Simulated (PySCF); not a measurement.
**C2H4N2S2 (dithiooxamide) at 6 levels**

Aim: a comparison of 6 runs (HF/STO-3G, HF/3-21G, B3LYP/6-31G*, B2PLYP/cc-pVDZ, wB97X/cc-pVDZ, SCS-MP2/cc-pVDZ) of C2H4N2S2 (dithiooxamide). Input form: a Python script.

Program for the calculation: PySCF 2.14.0.

1 further run of the same task is left out (set aside as unsound or not needed).

## Step 1: The molecule

The species is C2H4N2S2 (10 atoms), meant as a singlet with charge 0. SMILES: `NC(=S)C(N)=S`. One bond was lengthened or shortened from a relaxed shape.

Bond lengths: N1–C2 1.321 Å, C2–S3 1.650 Å, C2–C4 1.525 Å, C4–N5 1.321 Å, C4–S6 1.650 Å, N1–H7 1.155 Å, N1–H8 1.016 Å, N5–H9 1.005 Å, N5–H10 1.016 Å. Some angles: N1–C2–S3 124.8°, N1–C2–C4 113.2°, S3–C2–C4 121.9°, C2–C4–N5 113.2°, C2–C4–S6 121.9°, N5–C4–S6 124.9°, C2–N1–H7 120.0°, C2–N1–H8 117.5°, C4–N5–H9 120.0°, C4–N5–H10 117.5°.

## Step 2: The energy at HF/STO-3G (run 1)

Input file job.py:

```python
from pyscf import gto

mol = gto.M(
    atom='''
N     -0.411423    -1.588035    -0.155790
C      0.336527    -0.500705    -0.110500
S      1.972777    -0.472255    -0.322380
C     -0.463563     0.769035     0.162710
N      0.284417     1.856345     0.208170
S     -2.099843     0.740615     0.374330
H      0.075460    -2.616530    -0.356020
H     -1.410893    -1.477185    -0.009520
H     -0.138973     2.750685     0.382190
H      1.283877     1.745495     0.061910
''',
    max_memory=1860,
    charge=0,
    basis='sto-3g',
    verbose=4,
)

calc0 = mol.RHF()
calc0.conv_tol = 1e-10
calc0.kernel()
if not calc0.converged:
    calc0 = calc0.newton().run(calc0.mo_coeff, calc0.mo_occ)

e_tot = calc0.e_tot
print('Final energy', e_tot)
```

Command:

```console
$ OMP_NUM_THREADS=1 python job.py
```

The log of the run:

```text
PySCF version 2.14.0

[INPUT] num. atoms = 10
[INPUT] num. electrons = 62
[INPUT] charge = 0
[INPUT] spin (= nelec alpha-beta = 2S) = 0
[INPUT] symmetry False subgroup None
[INPUT] Mole.unit = angstrom
[INPUT] Symbol           X                Y                Z      unit          X                Y                Z       unit  Magmom
[INPUT]  1 N     -0.411423000000  -1.588035000000  -0.155790000000 AA   -0.777476791347  -3.000951226224  -0.294400432946 Bohr   0.0
[INPUT]  2 C      0.336527000000  -0.500705000000  -0.110500000000 AA    0.635943863522  -0.946195319200  -0.208814736764 Bohr   0.0
[INPUT]  3 S      1.972777000000  -0.472255000000  -0.322380000000 AA    3.728008234841  -0.892432610956  -0.609209908037 Bohr   0.0
[INPUT]  4 C     -0.463563000000   0.769035000000   0.162710000000 AA   -0.876007111482   1.453265530205   0.307477337728 Bohr   0.0
[INPUT]  5 N      0.284417000000   1.856345000000   0.208170000000 AA    0.537470235170   3.507983642706   0.393384287351 Bohr   0.0
[INPUT]  6 S     -2.099843000000   0.740615000000   0.374330000000 AA   -3.968128174585   1.399559513745   0.707381180208 Bohr   0.0
[INPUT]  7 H      0.075460000000  -2.616530000000  -0.356020000000 AA    0.142598733360  -4.944525096708  -0.672780294868 Bohr   0.0
[INPUT]  8 H     -1.410893000000  -1.477185000000  -0.009520000000 AA   -2.666201361066  -2.791475085316  -0.017990192706 Bohr   0.0
[INPUT]  9 H     -0.138973000000   2.750685000000   0.382190000000 AA   -0.262620908709   5.198041304949   0.722234427548 Bohr   0.0
[INPUT] 10 H      1.283877000000   1.745495000000   0.061910000000 AA    2.426175907628   3.298507501798   0.116992944372 Bohr   0.0

nuclear repulsion = 339.000724422
number of shells = 26
number of NR pGTOs = 126
number of NR cGTOs = 42
basis = sto-3g
ecp = {}

******** <class 'pyscf.scf.hf.RHF'> ********
method = RHF
initial guess = minao
damping factor = 0
level_shift factor = 0
DIIS = <class 'pyscf.scf.diis.CDIIS'>
diis_start_cycle = 1
diis_space = 8
diis_damp = 0
SCF conv_tol = 1e-10
SCF conv_tol_grad = None
SCF max_cycles = 50
direct_scf = True
direct_scf_tol = 1e-13
Set gradient conv threshold to 1e-05
Initial guess from minao.
init E= -971.882969170983
  HOMO = -0.225760281350989  LUMO = 0.0113037952212313  gap/eV = 6.45084
cycle= 1 E= -970.636327169281  delta_E= 1.25  |g|= 0.693  |ddm|=  4.5
  HOMO = -0.117770530580392  LUMO = 0.109817075987775  gap/eV = 6.19297
cycle= 2 E= -970.750940473984  delta_E= -0.115  |g|= 0.585  |ddm|= 2.08
  HOMO = -0.169853384925785  LUMO = 0.184569786086702  gap/eV = 9.64435
cycle= 3 E= -970.858740680594  delta_E= -0.108  |g|= 0.0586  |ddm|= 0.862
  HOMO = -0.192237963033641  LUMO = 0.18637186873074  gap/eV = 10.30250
cycle= 4 E= -970.861794205091  delta_E= -0.00305  |g|= 0.0148  |ddm|= 0.198
  HOMO = -0.195124254612447  LUMO = 0.181606721989186  gap/eV = 10.25137
cycle= 5 E= -970.861999372526  delta_E= -0.000205  |g|= 0.00505  |ddm|= 0.0518
  HOMO = -0.195413975951442  LUMO = 0.181865104377077  gap/eV = 10.26629
cycle= 6 E= -970.862025371235  delta_E= -2.6e-05  |g|= 0.00249  |ddm|= 0.0177
  HOMO = -0.195861868917954  LUMO = 0.182167036031868  gap/eV = 10.28669
cycle= 7 E= -970.86203011279  delta_E= -4.74e-06  |g|= 0.000951  |ddm|= 0.00767
  HOMO = -0.196076472537067  LUMO = 0.182127235053503  gap/eV = 10.29145
cycle= 8 E= -970.862030980854  delta_E= -8.68e-07  |g|= 0.000309  |ddm|= 0.00418
  HOMO = -0.196077143088804  LUMO = 0.182108518872346  gap/eV = 10.29096
cycle= 9 E= -970.86203103229  delta_E= -5.14e-08  |g|= 0.000117  |ddm|= 0.000697
  HOMO = -0.196100814241105  LUMO = 0.182134334296867  gap/eV = 10.29230
cycle= 10 E= -970.862031044708  delta_E= -1.24e-08  |g|= 1.31e-05  |ddm|= 0.000554
  HOMO = -0.196103753384266  LUMO = 0.182133673728252  gap/eV = 10.29236
cycle= 11 E= -970.862031044823  delta_E= -1.15e-10  |g|= 3.01e-06  |ddm|= 4.24e-05
  HOMO = -0.196103890212902  LUMO = 0.182133702094507  gap/eV = 10.29237
cycle= 12 E= -970.862031044826  delta_E= -3.18e-12  |g|= 7.82e-07  |ddm|= 6.72e-06
  HOMO = -0.196104102039389  LUMO = 0.182133658177066  gap/eV = 10.29237
Extra cycle  E= -970.862031044829  delta_E= -2.73e-12  |g|= 2.77e-07  |ddm|= 1.72e-06
converged SCF energy = -970.862031044829
Final energy -970.8620310448287
```

Run time: 1.7 s. Hardware: 1 thread of Intel Xeon at 2.70GHz, shared host; peak memory 0.12 GiB.

## Step 3: The energy at HF/3-21G (run 2)

Input file mol.xyz:

```xyz
10
C2H4N2S2
N     -0.411423    -1.588035    -0.155790
C      0.336527    -0.500705    -0.110500
S      1.972777    -0.472255    -0.322380
C     -0.463563     0.769035     0.162710
N      0.284417     1.856345     0.208170
S     -2.099843     0.740615     0.374330
H      0.075460    -2.616530    -0.356020
H     -1.410893    -1.477185    -0.009520
H     -0.138973     2.750685     0.382190
H      1.283877     1.745495     0.061910
```

Input file job.py:

```python
from pyscf import gto

system = gto.M(
    atom='mol.xyz',
    charge=0,
    spin=0,
    basis='3-21g',
    max_memory=1860,
    verbose=4,
)

mf = system.RHF()
mf.conv_tol = 1e-10
mf.kernel()
if not mf.converged:
    mf = mf.newton().run(mf.mo_coeff, mf.mo_occ)

energy = mf.e_tot
print('E(%s) = %.9f' % ('HF', energy))
```

Command:

```console
$ OMP_NUM_THREADS=1 python job.py
```

The log of the run:

```text
PySCF version 2.14.0

[INPUT] num. atoms = 10
[INPUT] num. electrons = 62
[INPUT] charge = 0
[INPUT] spin (= nelec alpha-beta = 2S) = 0
[INPUT] symmetry False subgroup None
[INPUT] Mole.unit = angstrom
[INPUT] Symbol           X                Y                Z      unit          X                Y                Z       unit  Magmom
[INPUT]  1 N     -0.411423000000  -1.588035000000  -0.155790000000 AA   -0.777476791347  -3.000951226224  -0.294400432946 Bohr   0.0
[INPUT]  2 C      0.336527000000  -0.500705000000  -0.110500000000 AA    0.635943863522  -0.946195319200  -0.208814736764 Bohr   0.0
[INPUT]  3 S      1.972777000000  -0.472255000000  -0.322380000000 AA    3.728008234841  -0.892432610956  -0.609209908037 Bohr   0.0
[INPUT]  4 C     -0.463563000000   0.769035000000   0.162710000000 AA   -0.876007111482   1.453265530205   0.307477337728 Bohr   0.0
[INPUT]  5 N      0.284417000000   1.856345000000   0.208170000000 AA    0.537470235170   3.507983642706   0.393384287351 Bohr   0.0
[INPUT]  6 S     -2.099843000000   0.740615000000   0.374330000000 AA   -3.968128174585   1.399559513745   0.707381180208 Bohr   0.0
[INPUT]  7 H      0.075460000000  -2.616530000000  -0.356020000000 AA    0.142598733360  -4.944525096708  -0.672780294868 Bohr   0.0
[INPUT]  8 H     -1.410893000000  -1.477185000000  -0.009520000000 AA   -2.666201361066  -2.791475085316  -0.017990192706 Bohr   0.0
[INPUT]  9 H     -0.138973000000   2.750685000000   0.382190000000 AA   -0.262620908709   5.198041304949   0.722234427548 Bohr   0.0
[INPUT] 10 H      1.283877000000   1.745495000000   0.061910000000 AA    2.426175907628   3.298507501798   0.116992944372 Bohr   0.0

nuclear repulsion = 339.000724422
number of shells = 42
number of NR pGTOs = 126
number of NR cGTOs = 70
basis = 3-21g
ecp = {}

******** <class 'pyscf.scf.hf.RHF'> ********
method = RHF
initial guess = minao
damping factor = 0
level_shift factor = 0
DIIS = <class 'pyscf.scf.diis.CDIIS'>
diis_start_cycle = 1
diis_space = 8
diis_damp = 0
SCF conv_tol = 1e-10
SCF conv_tol_grad = None
SCF max_cycles = 50
direct_scf = True
direct_scf_tol = 1e-13
Set gradient conv threshold to 1e-05
[... 1 set-up line as earlier in the session ...]
init E= -977.785978902414
  HOMO = -0.257617636140217  LUMO = -0.0294802398228615  gap/eV = 6.20793
cycle= 1 E= -976.84393647652  delta_E= 0.942  |g|= 0.754  |ddm|=  3.5
  HOMO = -0.31148689637313  LUMO = -0.0678891900125365  gap/eV = 6.62863
cycle= 2 E= -976.936236494503  delta_E= -0.0923  |g|= 0.63  |ddm|= 2.47
  HOMO = -0.331195388054047  LUMO = 0.0224323667486002  gap/eV = 9.62270
cycle= 3 E= -977.04034877717  delta_E= -0.104  |g|= 0.055  |ddm|= 1.04
  HOMO = -0.336573643432031  LUMO = 0.0298196947965477  gap/eV = 9.97007
cycle= 4 E= -977.042323074773  delta_E= -0.00197  |g|= 0.0126  |ddm|= 0.229
  HOMO = -0.336751792029549  LUMO = 0.0285457216865033  gap/eV = 9.94025
cycle= 5 E= -977.042471375404  delta_E= -0.000148  |g|= 0.00587  |ddm|= 0.0606
  HOMO = -0.337399257383324  LUMO = 0.028381470548092  gap/eV = 9.95340
cycle= 6 E= -977.042488101807  delta_E= -1.67e-05  |g|= 0.00196  |ddm|= 0.0138
  HOMO = -0.337659494370461  LUMO = 0.0285155394583398  gap/eV = 9.96413
cycle= 7 E= -977.042491778343  delta_E= -3.68e-06  |g|= 0.000657  |ddm|= 0.00646
  HOMO = -0.337626599858657  LUMO = 0.0285350244787566  gap/eV = 9.96377
cycle= 8 E= -977.042492176891  delta_E= -3.99e-07  |g|= 0.000283  |ddm|= 0.00203
  HOMO = -0.337663532485229  LUMO = 0.0285024895991501  gap/eV = 9.96388
cycle= 9 E= -977.042492246967  delta_E= -7.01e-08  |g|= 0.000118  |ddm|= 0.00103
  HOMO = -0.337674042219227  LUMO = 0.0285045713167014  gap/eV = 9.96423
cycle= 10 E= -977.042492258873  delta_E= -1.19e-08  |g|= 4.77e-05  |ddm|= 0.000461
  HOMO = -0.337674800989128  LUMO = 0.0285092923423549  gap/eV = 9.96438
cycle= 11 E= -977.042492261327  delta_E= -2.45e-09  |g|= 1.15e-05  |ddm|= 0.000267
  HOMO = -0.337676608291942  LUMO = 0.0285064259300833  gap/eV = 9.96435
cycle= 12 E= -977.042492261414  delta_E= -8.66e-11  |g|= 7.07e-06  |ddm|= 2.85e-05
  HOMO = -0.337677249134168  LUMO = 0.0285075418093719  gap/eV = 9.96440
Extra cycle  E= -977.042492261435  delta_E= -2.14e-11  |g|= 3.51e-06  |ddm|= 2.37e-05
converged SCF energy = -977.042492261435
E(HF) = -977.042492261
```

It took 2 s on 1 thread of Intel Xeon at 2.70GHz, shared host; peak memory 0.14 GiB.

Run 3 isn't shown in full; the table further down has it.

## Step 4: A single-point energy at B2PLYP/cc-pVDZ (run 4)

Input file job.py:

```python
from pyscf import gto, dft, mp

system = gto.M(
    atom='''
N       -0.411423      -1.588035      -0.155790
C        0.336527      -0.500705      -0.110500
S        1.972777      -0.472255      -0.322380
C       -0.463563       0.769035       0.162710
N        0.284417       1.856345       0.208170
S       -2.099843       0.740615       0.374330
H        0.075460      -2.616530      -0.356020
H       -1.410893      -1.477185      -0.009520
H       -0.138973       2.750685       0.382190
H        1.283877       1.745495       0.061910
''',
    verbose=4,
    charge=0,
    spin=0,
    basis='cc-pvdz',
    max_memory=1860,
)

myscf = dft.RKS(system, xc='0.53*HF + 0.47*B88, 0.73*LYP')
myscf.conv_tol = 1e-10
myscf.grids.level = 5
myscf.kernel()
if not myscf.converged:
    myscf = myscf.newton().run(myscf.mo_coeff, myscf.mo_occ)

pt = mp.MP2(myscf, frozen=14).run()
e_final = myscf.e_tot + 0.27 * pt.e_corr
print('PT2 part  %.8f' % (0.27 * pt.e_corr))
print(f'total energy: {e_final:.8f} hartree')
```

Command:

```console
$ OMP_NUM_THREADS=1 python job.py
```

The log of the run:

```text
PySCF version 2.14.0

[... 84 lines left out ...]
converged SCF energy = -983.765091188243
[... 1 line left out ...]
******** <class 'pyscf.mp.mp2.RMP2'> ********
nocc = 17, nmo = 98
frozen orbitals 14
E(RMP2) = -984.844462719388  E_corr = -1.07937153114521
E(SCS-RMP2) = -984.805940122144  E_corr = -1.04084893390135
E_corr(same-spin) = -0.293534888622579
E_corr(oppo-spin) = -0.785836642522635
PT2 part  -0.29143031
total energy: -984.05652150 hartree
```

It took 64 s on 1 thread of Intel Xeon at 2.70GHz, shared host; peak memory 0.62 GiB.

Run 5 isn't shown in full; the table further down has it.

## Step 5: The energy at SCS-MP2/cc-pVDZ (run 6)

Input file input.py:

```python
from pyscf import gto, mp

system = gto.M(
    atom='''
N       -0.411423      -1.588035      -0.155790
C        0.336527      -0.500705      -0.110500
S        1.972777      -0.472255      -0.322380
C       -0.463563       0.769035       0.162710
N        0.284417       1.856345       0.208170
S       -2.099843       0.740615       0.374330
H        0.075460      -2.616530      -0.356020
H       -1.410893      -1.477185      -0.009520
H       -0.138973       2.750685       0.382190
H        1.283877       1.745495       0.061910
''',
    spin=0,
    verbose=3,
    max_memory=1860,
    basis='cc-pvdz',
)

myscf = system.RHF()
myscf.conv_tol = 1e-10
myscf.kernel()
if not myscf.converged:
    myscf = myscf.newton().run(myscf.mo_coeff, myscf.mo_occ)

pt = mp.MP2(myscf, frozen=14).run()
etot = myscf.e_tot + 1.2 * pt.e_corr_os + pt.e_corr_ss / 3
print('Final energy', etot)
```

Command:

```console
$ OMP_NUM_THREADS=1 python input.py
```

The log of the run:

```text
converged SCF energy = -982.028926917817
E(RMP2) = -982.892858248353  E_corr = -0.863931330536369
E(SCS-RMP2) = -982.863243449949  E_corr = -0.83431653213239
Final energy -982.8632434499491
```

It took 9.3 s on 1 thread of Intel Xeon at 2.70GHz, shared host; peak memory 0.35 GiB.

## Step 6: All runs side by side

```
run                               level  integration grid  frozen core orbitals  energy (Eh)  dipole moment (D) of the reference  HOMO energy (eV)  LUMO energy (eV)  wall time
  1                           HF/STO-3G                 –                     –  -970.862031                                0.14             -5.34              4.96      1.7 s
  2                            HF/3-21G                 –                     –  -977.042492                                0.22             -9.19              0.78        2 s
  3  B3LYP/6-31G* (spherical functions)                 5                     –  -984.489826                                0.15             -6.05             -2.51       53 s
  4                      B2PLYP/cc-pVDZ                 5                    14  -984.056522                                0.19             -7.23             -1.03       64 s
  5                       wB97X/cc-pVDZ                 5                     –  -984.468547                                0.19             -8.59             -0.29       80 s
  6                     SCS-MP2/cc-pVDZ                 –                    14  -982.863243                                0.22             -9.05              1.04      9.3 s
```

## Step 7: Outcome

```
                                           quantity          value
                                run 6: total energy  -982.86324 Eh
        run 6: dipole moment (Hartree–Fock density)         0.22 D
         run 6: HOMO energy (Hartree–Fock orbitals)       -9.05 eV
         run 6: LUMO energy (Hartree–Fock orbitals)        1.04 eV
       run 6: HOMO–LUMO gap (Hartree–Fock orbitals)       10.09 eV
run 6: correlation energy (14 core orbitals frozen)     -834.3 mEh
```

**Reading.** Over runs 1, 2, 3, 4, 5 the dipole moment (its size) runs from 0.14 D (HF/STO-3G) to 0.22 D (HF/3-21G). Over runs 1, 2, 3, 4, 5 the HOMO–LUMO gap runs from 3.54 eV (B3LYP/6-31G*) to 10.29 eV (HF/STO-3G). The two ends differ in method and basis. Totals of different functionals can't be ranked against each other. In run 1 the basis is minimal, so the values are rough. All runs together took 3.5 min, the longest 80 s.
